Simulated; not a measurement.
**Molecular dynamics of C$_{3}$H$_{5}$N$_{2}$O, charge -1**

Input:

```yaml
crystal:
  periodic: [false, false, false]
  atoms:
    - { symbol: O, position_ang: [0.136692, 0.562711, -2.956426] }
    - { symbol: H, position_ang: [-0.829084, 0.661218, -3.160278] }
    - { symbol: C, position_ang: [-1.107596, -0.367842, 0.54695] }
    - { symbol: C, position_ang: [-0.09769, 0.002857, -0.308143] }
    - { symbol: "N", position_ang: [0.976183, 0.070236, 0.608081] }
    - { symbol: C, position_ang: [0.549458, -0.25345, 1.899118] }
    - { symbol: "N", position_ang: [-0.729582, -0.53026, 1.905651] }
    - { symbol: H, position_ang: [-2.140437, -0.544585, 0.290901] }
    - { symbol: H, position_ang: [0.083493, 0.342439, -1.95592] }
    - { symbol: H, position_ang: [1.940441, 0.318449, 0.380682] }
    - { symbol: H, position_ang: [1.218222, -0.261674, 2.749384] }
total_charge: -1
basis:
  gaussian: { orbitals: STO-3G }
hamiltonian:
  xc: hf
md:
  timestep: 0.25
  n_steps: 250
  ensemble: nve
  temperature: 400.0
  initial_velocities: maxwell_boltzmann
  seed: 808591
scf:
  lower_state_search: "off"
```

Run as:

```bash
$ dft run input.yaml --threads 1 --pin off --max-ram 2048MiB --backend cpu --events-out ev --progress --plain --runs-dir out
```

It starts from a relaxed structure.

Output, in part (one step line in 3, the closing report, with atoms numbered from 0):

```
md step     0: t =     0.00 fs  T =   400.0 K  F+E_penalty+E_count = -8060.20091467 eV  E_kin = 0.465336 eV  conserved = -8059.73557867 eV  (20 SCF iters)
md step     3: t =     0.75 fs  T =   377.6 K  F+E_penalty+E_count = -8060.17466436 eV  E_kin = 0.439281 eV  conserved = -8059.73538332 eV  (22 SCF iters)
md step     6: t =     1.50 fs  T =   329.0 K  F+E_penalty+E_count = -8060.11786694 eV  E_kin = 0.382754 eV  conserved = -8059.73511336 eV  (22 SCF iters)
md step     9: t =     2.25 fs  T =   284.8 K  F+E_penalty+E_count = -8060.06637090 eV  E_kin = 0.331373 eV  conserved = -8059.73499797 eV  (22 SCF iters)
md step    12: t =     3.00 fs  T =   259.0 K  F+E_penalty+E_count = -8060.03634847 eV  E_kin = 0.301255 eV  conserved = -8059.73509313 eV  (22 SCF iters)
md step    15: t =     3.75 fs  T =   241.0 K  F+E_penalty+E_count = -8060.01560535 eV  E_kin = 0.280313 eV  conserved = -8059.73529266 eV  (23 SCF iters)
md step    18: t =     4.50 fs  T =   209.6 K  F+E_penalty+E_count = -8059.97919963 eV  E_kin = 0.243850 eV  conserved = -8059.73535004 eV  (23 SCF iters)
md step    21: t =     5.25 fs  T =   161.2 K  F+E_penalty+E_count = -8059.92267266 eV  E_kin = 0.187573 eV  conserved = -8059.73509946 eV  (23 SCF iters)
md step    24: t =     6.00 fs  T =   124.5 K  F+E_penalty+E_count = -8059.87963421 eV  E_kin = 0.144796 eV  conserved = -8059.73483782 eV  (23 SCF iters)
md step    27: t =     6.75 fs  T =   126.7 K  F+E_penalty+E_count = -8059.88237983 eV  E_kin = 0.147392 eV  conserved = -8059.73498793 eV  (23 SCF iters)
md step    30: t =     7.50 fs  T =   152.3 K  F+E_penalty+E_count = -8059.91249121 eV  E_kin = 0.177184 eV  conserved = -8059.73530770 eV  (23 SCF iters)
md step    33: t =     8.25 fs  T =   166.5 K  F+E_penalty+E_count = -8059.92908008 eV  E_kin = 0.193734 eV  conserved = -8059.73534580 eV  (23 SCF iters)
md step    36: t =     9.00 fs  T =   162.7 K  F+E_penalty+E_count = -8059.92440848 eV  E_kin = 0.189257 eV  conserved = -8059.73515168 eV  (23 SCF iters)
md step    39: t =     9.75 fs  T =   160.6 K  F+E_penalty+E_count = -8059.92185869 eV  E_kin = 0.186854 eV  conserved = -8059.73500486 eV  (23 SCF iters)
md step    42: t =    10.50 fs  T =   176.7 K  F+E_penalty+E_count = -8059.94059627 eV  E_kin = 0.205554 eV  conserved = -8059.73504251 eV  (23 SCF iters)
md step    45: t =    11.25 fs  T =   206.5 K  F+E_penalty+E_count = -8059.97547592 eV  E_kin = 0.240249 eV  conserved = -8059.73522673 eV  (23 SCF iters)
md step    48: t =    12.00 fs  T =   229.1 K  F+E_penalty+E_count = -8060.00194688 eV  E_kin = 0.266556 eV  conserved = -8059.73539101 eV  (23 SCF iters)
md step    51: t =    12.75 fs  T =   227.3 K  F+E_penalty+E_count = -8059.99974779 eV  E_kin = 0.264425 eV  conserved = -8059.73532265 eV  (23 SCF iters)
md step    54: t =    13.50 fs  T =   210.3 K  F+E_penalty+E_count = -8059.97964426 eV  E_kin = 0.244594 eV  conserved = -8059.73504979 eV  (23 SCF iters)
md step    57: t =    14.25 fs  T =   207.5 K  F+E_penalty+E_count = -8059.97634490 eV  E_kin = 0.241375 eV  conserved = -8059.73496972 eV  (23 SCF iters)
md step    60: t =    15.00 fs  T =   226.9 K  F+E_penalty+E_count = -8059.99924134 eV  E_kin = 0.264003 eV  conserved = -8059.73523867 eV  (23 SCF iters)
md step    63: t =    15.75 fs  T =   240.1 K  F+E_penalty+E_count = -8060.01470905 eV  E_kin = 0.279260 eV  conserved = -8059.73544860 eV  (23 SCF iters)
md step    66: t =    16.50 fs  T =   223.3 K  F+E_penalty+E_count = -8059.99505070 eV  E_kin = 0.259727 eV  conserved = -8059.73532327 eV  (23 SCF iters)
md step    69: t =    17.25 fs  T =   188.8 K  F+E_penalty+E_count = -8059.95472918 eV  E_kin = 0.219681 eV  conserved = -8059.73504844 eV  (23 SCF iters)
md step    72: t =    18.00 fs  T =   166.9 K  F+E_penalty+E_count = -8059.92907095 eV  E_kin = 0.194149 eV  conserved = -8059.73492193 eV  (23 SCF iters)
md step    75: t =    18.75 fs  T =   171.9 K  F+E_penalty+E_count = -8059.93500845 eV  E_kin = 0.199960 eV  conserved = -8059.73504802 eV  (23 SCF iters)
md step    78: t =    19.50 fs  T =   189.8 K  F+E_penalty+E_count = -8059.95607264 eV  E_kin = 0.220777 eV  conserved = -8059.73529586 eV  (23 SCF iters)
md step    81: t =    20.25 fs  T =   193.1 K  F+E_penalty+E_count = -8059.96009389 eV  E_kin = 0.224687 eV  conserved = -8059.73540703 eV  (22 SCF iters)
md step    84: t =    21.00 fs  T =   171.0 K  F+E_penalty+E_count = -8059.93411693 eV  E_kin = 0.198902 eV  conserved = -8059.73521472 eV  (22 SCF iters)
md step    87: t =    21.75 fs  T =   145.5 K  F+E_penalty+E_count = -8059.90422900 eV  E_kin = 0.169300 eV  conserved = -8059.73492861 eV  (22 SCF iters)
md step    90: t =    22.50 fs  T =   147.5 K  F+E_penalty+E_count = -8059.90655668 eV  E_kin = 0.171594 eV  conserved = -8059.73496265 eV  (22 SCF iters)
md step    93: t =    23.25 fs  T =   173.3 K  F+E_penalty+E_count = -8059.93690630 eV  E_kin = 0.201643 eV  conserved = -8059.73526311 eV  (22 SCF iters)
md step    96: t =    24.00 fs  T =   190.5 K  F+E_penalty+E_count = -8059.95701825 eV  E_kin = 0.221608 eV  conserved = -8059.73541032 eV  (22 SCF iters)
md step    99: t =    24.75 fs  T =   181.3 K  F+E_penalty+E_count = -8059.94620011 eV  E_kin = 0.210925 eV  conserved = -8059.73527470 eV  (22 SCF iters)
md step   102: t =    25.50 fs  T =   159.6 K  F+E_penalty+E_count = -8059.92071933 eV  E_kin = 0.185669 eV  conserved = -8059.73505037 eV  (22 SCF iters)
md step   105: t =    26.25 fs  T =   150.4 K  F+E_penalty+E_count = -8059.90988515 eV  E_kin = 0.174919 eV  conserved = -8059.73496607 eV  (22 SCF iters)
md step   108: t =    27.00 fs  T =   162.9 K  F+E_penalty+E_count = -8059.92461505 eV  E_kin = 0.189497 eV  conserved = -8059.73511786 eV  (22 SCF iters)
md step   111: t =    27.75 fs  T =   180.0 K  F+E_penalty+E_count = -8059.94481583 eV  E_kin = 0.209445 eV  conserved = -8059.73537100 eV  (23 SCF iters)
md step   114: t =    28.50 fs  T =   174.8 K  F+E_penalty+E_count = -8059.93877470 eV  E_kin = 0.203363 eV  conserved = -8059.73541211 eV  (23 SCF iters)
md step   117: t =    29.25 fs  T =   144.6 K  F+E_penalty+E_count = -8059.90338748 eV  E_kin = 0.168259 eV  conserved = -8059.73512824 eV  (23 SCF iters)
md step   120: t =    30.00 fs  T =   120.7 K  F+E_penalty+E_count = -8059.87528593 eV  E_kin = 0.140380 eV  conserved = -8059.73490589 eV  (23 SCF iters)
md step   123: t =    30.75 fs  T =   126.6 K  F+E_penalty+E_count = -8059.88238568 eV  E_kin = 0.147321 eV  conserved = -8059.73506459 eV  (23 SCF iters)
md step   126: t =    31.50 fs  T =   146.5 K  F+E_penalty+E_count = -8059.90573806 eV  E_kin = 0.170435 eV  conserved = -8059.73530326 eV  (23 SCF iters)
md step   129: t =    32.25 fs  T =   153.9 K  F+E_penalty+E_count = -8059.91430977 eV  E_kin = 0.179021 eV  conserved = -8059.73528856 eV  (23 SCF iters)
md step   132: t =    33.00 fs  T =   148.4 K  F+E_penalty+E_count = -8059.90775864 eV  E_kin = 0.172659 eV  conserved = -8059.73509938 eV  (23 SCF iters)
md step   135: t =    33.75 fs  T =   150.3 K  F+E_penalty+E_count = -8059.90985096 eV  E_kin = 0.174891 eV  conserved = -8059.73495975 eV  (23 SCF iters)
md step   138: t =    34.50 fs  T =   175.4 K  F+E_penalty+E_count = -8059.93904113 eV  E_kin = 0.204040 eV  conserved = -8059.73500139 eV  (23 SCF iters)
md step   141: t =    35.25 fs  T =   218.5 K  F+E_penalty+E_count = -8059.98939429 eV  E_kin = 0.254176 eV  conserved = -8059.73521850 eV  (22 SCF iters)
md step   144: t =    36.00 fs  T =   255.0 K  F+E_penalty+E_count = -8060.03207698 eV  E_kin = 0.296642 eV  conserved = -8059.73543467 eV  (22 SCF iters)
md step   147: t =    36.75 fs  T =   262.5 K  F+E_penalty+E_count = -8060.04070196 eV  E_kin = 0.305330 eV  conserved = -8059.73537228 eV  (22 SCF iters)
md step   150: t =    37.50 fs  T =   250.0 K  F+E_penalty+E_count = -8060.02583928 eV  E_kin = 0.290790 eV  conserved = -8059.73504924 eV  (22 SCF iters)
md step   153: t =    38.25 fs  T =   252.2 K  F+E_penalty+E_count = -8060.02837492 eV  E_kin = 0.293418 eV  conserved = -8059.73495712 eV  (22 SCF iters)
md step   156: t =    39.00 fs  T =   278.8 K  F+E_penalty+E_count = -8060.05963900 eV  E_kin = 0.324387 eV  conserved = -8059.73525165 eV  (23 SCF iters)
md step   159: t =    39.75 fs  T =   299.0 K  F+E_penalty+E_count = -8060.08329516 eV  E_kin = 0.347842 eV  conserved = -8059.73545343 eV  (22 SCF iters)
md step   162: t =    40.50 fs  T =   289.3 K  F+E_penalty+E_count = -8060.07185454 eV  E_kin = 0.336530 eV  conserved = -8059.73532426 eV  (22 SCF iters)
md step   165: t =    41.25 fs  T =   261.7 K  F+E_penalty+E_count = -8060.03952067 eV  E_kin = 0.304440 eV  conserved = -8059.73508074 eV  (23 SCF iters)
md step   168: t =    42.00 fs  T =   242.9 K  F+E_penalty+E_count = -8060.01757082 eV  E_kin = 0.282600 eV  conserved = -8059.73497126 eV  (23 SCF iters)
md step   171: t =    42.75 fs  T =   245.4 K  F+E_penalty+E_count = -8060.02053586 eV  E_kin = 0.285456 eV  conserved = -8059.73507990 eV  (23 SCF iters)
md step   174: t =    43.50 fs  T =   256.4 K  F+E_penalty+E_count = -8060.03356636 eV  E_kin = 0.298243 eV  conserved = -8059.73532350 eV  (23 SCF iters)
md step   177: t =    44.25 fs  T =   248.9 K  F+E_penalty+E_count = -8060.02502959 eV  E_kin = 0.289575 eV  conserved = -8059.73545495 eV  (23 SCF iters)
md step   180: t =    45.00 fs  T =   210.7 K  F+E_penalty+E_count = -8059.98039421 eV  E_kin = 0.245152 eV  conserved = -8059.73524256 eV  (23 SCF iters)
md step   183: t =    45.75 fs  T =   166.9 K  F+E_penalty+E_count = -8059.92908588 eV  E_kin = 0.194192 eV  conserved = -8059.73489418 eV  (23 SCF iters)
md step   186: t =    46.50 fs  T =   154.8 K  F+E_penalty+E_count = -8059.91496265 eV  E_kin = 0.180045 eV  conserved = -8059.73491788 eV  (23 SCF iters)
md step   189: t =    47.25 fs  T =   172.3 K  F+E_penalty+E_count = -8059.93562801 eV  E_kin = 0.200392 eV  conserved = -8059.73523590 eV  (23 SCF iters)
md step   192: t =    48.00 fs  T =   185.6 K  F+E_penalty+E_count = -8059.95126301 eV  E_kin = 0.215915 eV  conserved = -8059.73534837 eV  (23 SCF iters)
md step   195: t =    48.75 fs  T =   180.4 K  F+E_penalty+E_count = -8059.94501642 eV  E_kin = 0.209840 eV  conserved = -8059.73517684 eV  (23 SCF iters)
md step   198: t =    49.50 fs  T =   173.7 K  F+E_penalty+E_count = -8059.93703247 eV  E_kin = 0.202050 eV  conserved = -8059.73498198 eV  (23 SCF iters)
md step   201: t =    50.25 fs  T =   187.2 K  F+E_penalty+E_count = -8059.95268960 eV  E_kin = 0.217731 eV  conserved = -8059.73495903 eV  (23 SCF iters)
md step   204: t =    51.00 fs  T =   223.4 K  F+E_penalty+E_count = -8059.99501766 eV  E_kin = 0.259885 eV  conserved = -8059.73513276 eV  (23 SCF iters)
md step   207: t =    51.75 fs  T =   262.5 K  F+E_penalty+E_count = -8060.04078171 eV  E_kin = 0.305413 eV  conserved = -8059.73536877 eV  (23 SCF iters)
md step   210: t =    52.50 fs  T =   279.0 K  F+E_penalty+E_count = -8060.05998925 eV  E_kin = 0.324575 eV  conserved = -8059.73541427 eV  (23 SCF iters)
md step   213: t =    53.25 fs  T =   269.9 K  F+E_penalty+E_count = -8060.04910489 eV  E_kin = 0.313942 eV  conserved = -8059.73516245 eV  (23 SCF iters)
md step   216: t =    54.00 fs  T =   262.9 K  F+E_penalty+E_count = -8060.04085809 eV  E_kin = 0.305885 eV  conserved = -8059.73497307 eV  (22 SCF iters)
md step   219: t =    54.75 fs  T =   277.6 K  F+E_penalty+E_count = -8060.05814306 eV  E_kin = 0.322956 eV  conserved = -8059.73518699 eV  (23 SCF iters)
md step   222: t =    55.50 fs  T =   291.8 K  F+E_penalty+E_count = -8060.07486517 eV  E_kin = 0.339411 eV  conserved = -8059.73545407 eV  (23 SCF iters)
md step   225: t =    56.25 fs  T =   276.6 K  F+E_penalty+E_count = -8060.05719008 eV  E_kin = 0.321817 eV  conserved = -8059.73537306 eV  (23 SCF iters)
md step   228: t =    57.00 fs  T =   239.3 K  F+E_penalty+E_count = -8060.01350954 eV  E_kin = 0.278410 eV  conserved = -8059.73509906 eV  (23 SCF iters)
md step   231: t =    57.75 fs  T =   209.4 K  F+E_penalty+E_count = -8059.97852530 eV  E_kin = 0.243568 eV  conserved = -8059.73495730 eV  (23 SCF iters)
md step   234: t =    58.50 fs  T =   203.2 K  F+E_penalty+E_count = -8059.97145054 eV  E_kin = 0.236404 eV  conserved = -8059.73504672 eV  (23 SCF iters)
md step   237: t =    59.25 fs  T =   211.1 K  F+E_penalty+E_count = -8059.98077583 eV  E_kin = 0.245525 eV  conserved = -8059.73525047 eV  (23 SCF iters)
md step   240: t =    60.00 fs  T =   210.1 K  F+E_penalty+E_count = -8059.97975539 eV  E_kin = 0.244401 eV  conserved = -8059.73535448 eV  (23 SCF iters)
md step   243: t =    60.75 fs  T =   189.9 K  F+E_penalty+E_count = -8059.95613200 eV  E_kin = 0.220939 eV  conserved = -8059.73519295 eV  (23 SCF iters)
md step   246: t =    61.50 fs  T =   169.5 K  F+E_penalty+E_count = -8059.93214875 eV  E_kin = 0.197228 eV  conserved = -8059.73492093 eV  (23 SCF iters)
md step   249: t =    62.25 fs  T =   177.9 K  F+E_penalty+E_count = -8059.94185335 eV  E_kin = 0.206900 eV  conserved = -8059.73495300 eV  (23 SCF iters)
md step   250: t =    62.50 fs  T =   187.6 K  F+E_penalty+E_count = -8059.95331924 eV  E_kin = 0.218267 eV  conserved = -8059.73505179 eV  (23 SCF iters)
Total energy: -8059.95331924 eV, -296.1978212493 hartree
Atom 0 at     0.183569     0.570492    -3.064924 Å, force     1.252386     0.203163     2.177694 eV/Å
Atom 1 at    -0.729159     0.441783    -3.339463 Å, force    -1.900064    -0.261086    -0.901009 eV/Å
Atom 2 at    -1.125291    -0.336712     0.625615 Å, force    -0.623117    -0.691581    -1.123473 eV/Å
Atom 3 at    -0.135435     0.036280    -0.271908 Å, force    -0.913509     0.239930    -0.508736 eV/Å
Atom 4 at     0.933408     0.105022     0.623984 Å, force     1.063075     0.142309    -0.507262 eV/Å
Atom 5 at     0.564336    -0.317304     1.893931 Å, force     0.855684     0.762969     0.827556 eV/Å
Atom 6 at    -0.704727    -0.560316     1.930317 Å, force    -0.907012    -0.439641     1.021495 eV/Å
Atom 7 at    -2.141075    -0.642229     0.431100 Å, force    -0.125526     0.422344    -0.439629 eV/Å
Atom 8 at     0.038785     0.453612    -2.044431 Å, force     0.701075    -0.163932    -0.749343 eV/Å
Atom 9 at     1.902525     0.270704     0.348931 Å, force     0.082029     0.048040     0.061553 eV/Å
Atom 10 at     1.189861    -0.205569     2.759682 Å, force     0.514979    -0.262514     0.141152 eV/Å
Dipole moment:     0.390665     0.051988     0.166171 e Å
```

The run went to its last step. The conserved energy stayed within 0.067 meV per atom of its start (net change 0.048 meV per atom), so the integration is sound. The temperature averaged 0.55 of the 400 K drawn at the start: a run that starts near a minimum puts about half its kinetic energy into the potential. A run of 0.062 ps of so small a system gives no equilibrium averages. Limits of this set-up: minimal basis, an anion without diffuse functions, the dipole of an ion depends on the origin.

The same pairs are bonded in the first frame and the last. Pairs count as bonded within 1.25 times the sum of covalent radii (0.12 Å more for H–H).

Last frame:

```xyz
11
Properties=species:S:1:pos:R:3
O 0.184 0.571 -3.065
H -0.729 0.442 -3.340
C -1.125 -0.337 0.626
C -0.135 0.036 -0.272
N 0.933 0.105 0.624
C 0.564 -0.317 1.894
N -0.705 -0.560 1.930
H -2.141 -0.642 0.431
H 0.039 0.454 -2.044
H 1.903 0.271 0.349
H 1.190 -0.206 2.760
```

Run time: 2.8 min on 1 CPU thread of a shared host.
